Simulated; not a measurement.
**BSiNH (quartet): inputs that go wrong**

2 inputs are run for BSiNH (quartet) as typed; the log has to tell whether the result can be used and what must change.

Program: an electronic-structure code, Gaussian basis. Level of theory: the settings change from run to run. These are calculated values, not measurements.

20 further runs of the same task are left out: 9 that didn't finish, 11 set aside as unsound or not needed.

### 1 The system

The geometry is a PBE0/def2-TZVP stationary point (not a proven minimum) of the parent state, kept for this charge and spin.

4 atoms, charge 0, spin multiplicity 4.

Atoms are counted from 1 here; the program's logs count them from 0.

Bond lengths: N1–B2 1.246 Å, N1–H4 0.993 Å, B2–Si3 1.991 Å. Angles: B2–N1–H4 180.0°, N1–B2–Si3 180.0°.

### 2 Try 1

The input, in.yaml:

```yaml
crystal:
  periodic: [false, false, false]
  atoms:
    - {symbol: N, position_ang: [0.000000, 0.000000, 0.872300]}
    - {symbol: B, position_ang: [0.000000, 0.000000, -0.373400]}
    - {symbol: Si, position_ang: [0.000000, 0.000000, -2.364200]}
    - {symbol: H, position_ang: [0.000000, 0.000000, 1.865300]}
basis:
  gaussian: {orbitals: STO-3G, point_charges: [{charge: -0.50, position_ang: [4.022, -0.248, -0.877]}]}
correlation: {method: fic_mrcisd_q, electrons: valence, active_space: {window: {electrons: 5, orbitals: 5}}}
magnetization: {spin_polarized: true, initial_magnetization: 3}
```

Launch:

```bash
$ dft run in.yaml --threads 1 --pin off --events-out ev --progress --plain --max-ram 2393MiB
```

The program printed:

```text
Error: invalid value for `correlation.active_space`: it starts from restricted Hartree–Fock orbitals; set hamiltonian.xc: hf without magnetization.spin_polarized
```

Wall time 0.08 s (1 thread of Intel Xeon at 2.50GHz, shared host).

**Diagnosis.** The run was refused. An active space is asked on unrestricted orbitals. Fix: drop spin_polarized: true.

### 3 Try 2

The input, in.yaml:

```yaml
crystal:
  periodic: [false, false, false]
  atoms:
    - {symbol: N, position_ang: [0.000000, 0.000000, 0.872300]}
    - {symbol: B, position_ang: [0.000000, 0.000000, -0.373400]}
    - {symbol: Si, position_ang: [0.000000, 0.000000, -2.364200]}
    - {symbol: H, position_ang: [0.000000, 0.000000, 1.865300]}
basis:
  gaussian: {orbitals: "6-31G*", point_charges: [{charge: -1.00, position_ang: [4.603, -0.837, 0.280]}]}
magnetization: {spin_polarized: false, initial_magnetization: 3}
correlation: {active_space: {window: {electrons: 5, orbitals: 5}, states: [{multiplicity: 5, weights: [0]}]}}
```

Same command.

The program printed:

```text
Error: set 0 asks for 1 states and needs as many positive weights; it has [0.0]
```

Wall time 0.03 s (1 thread of Intel Xeon at 2.50GHz, shared host).

Diagnosis: The run was refused. The list of states asked for (weights, spin or count) can't be met. 

### 4 Summary

| try | level | ended | cause | time |
| --- | --- | --- | --- | --- |
| 1 | MRCISD+Q(5,5)/STO-3G | refused | an active space is asked on unrestricted orbitals | 0.08 s |
| 2 | CASSCF(5,5)/6-31G* | refused | the list of states asked for (weights, spin or count) can't be met | 0.03 s |

2 refused.
